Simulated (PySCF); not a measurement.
Bonds broken one at a time in the series silaethenyl-X. Gas-phase values, no solvent. One relaxed conformer stands for each flexible species; it need not be the lowest. Strings in code marks are SMILES.

Computed with PySCF 2.14.0 with PBE0-D3(BJ)/def2-TZVP. 

| species | dipole moment (D) |
|---|---|
| whole molecule (`C=[SiH2]`) | 0.75 |
| whole molecule (`C=[SiH]CC` (C–Si–C–C torsion 1°)) | – |
| radical fragment (`C=[SiH][CH]C` (C–Si–C–C torsion 0°)) | – |
| whole molecule (`C=[SiH]Cl`) | 0.85 |
| radical fragment (`[Cl]`) | ? |
| radical fragment (`[Br]`) | 0.00 |
| whole molecule (`O[SiH]=C` (C–Si–O–H torsion 0°)) | – |
| whole molecule (`C=[SiH]C=O` (C–Si–C–O torsion 0°)) | – |
| whole molecule (`C=[SiH]C(C)=O` (C–Si–C–O torsion 0°)) | – |
| radical fragment (`[SiH3]`) | 0.03 |
| radical fragment (`[SH]`) | 0.90 |
| whole molecule (`C=[SiH]SC` (C–Si–S–C torsion 0°)) | – |

Problem. Some entries are withheld; supply them.

Solution. 
- radical fragment (`[Cl]`), dipole moment (D): 0.00
